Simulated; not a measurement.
The first iterations of a band of BClH3N + H2 (8 atoms, charge 0, multiplicity 1).

Computed with RKS BLYP-D4/def2-SVP.

```json
{
 "movable images": "5",
 "climbing image": "yes",
 "spring": "5.0 eV/Å²",
 "optimiser": "quadratic models (default)",
 "start path": "through a guess of the saddle point",
 "force threshold": "0.05 eV/Å",
 "iteration limit": "60",
 "end points": "relaxed"
}
```

First end point:

```xyz
8
Properties=species:S:1:pos:R:3
B 0.092 -0.775 0.150
N -0.052 -0.211 1.423
H -0.936 -0.198 1.937
H 0.733 0.198 1.933
H 1.162 -0.781 -0.411
Cl -1.324 -1.502 -0.668
H -0.569 3.236 1.423
H -0.475 2.488 1.278
```

Last end point:

```xyz
8
Properties=species:S:1:pos:R:3
B 0.046 0.329 0.076
N -0.220 0.361 1.707
H -0.459 -0.585 2.047
H 0.606 0.695 2.228
H 1.016 -0.397 -0.077
Cl -1.539 -0.417 -0.602
H 0.199 1.496 -0.251
H -1.020 0.972 1.937
```

| iteration | highest image above the first end (eV) | largest band force component (eV/Å) |
| --- | --- | --- |
| 1 | 3.835 | 13.068 |
| 2 | 2.965 | 2.809 |
| 3 | 2.659 | 8.855 |
| 4 | 2.303 | 1.985 |
| 5 | 1.319 | 1.729 |

Q: Does the band converge within its limit, and where does its top end?

A: The forces met the threshold. It ended after 17 iterations with the highest image 1.793 eV above the first end. Neighbouring images differ by up to 1.6 eV, so the band resolves the path poorly. A vibrational analysis at the climbing image gives one clearly imaginary mode, 1328i cm⁻¹: a first-order saddle point. The orbitals stay closed-shell, which can raise the energy where a bond breaks towards radicals; this wasn't checked here.

Time of the run: 2.2 min on 2 threads of Intel(R) Xeon(R) Platinum 8259CL CPU @ 2.50GHz (Skylake/Cascade Lake), with other jobs on the host, peak memory 0.16 GiB.
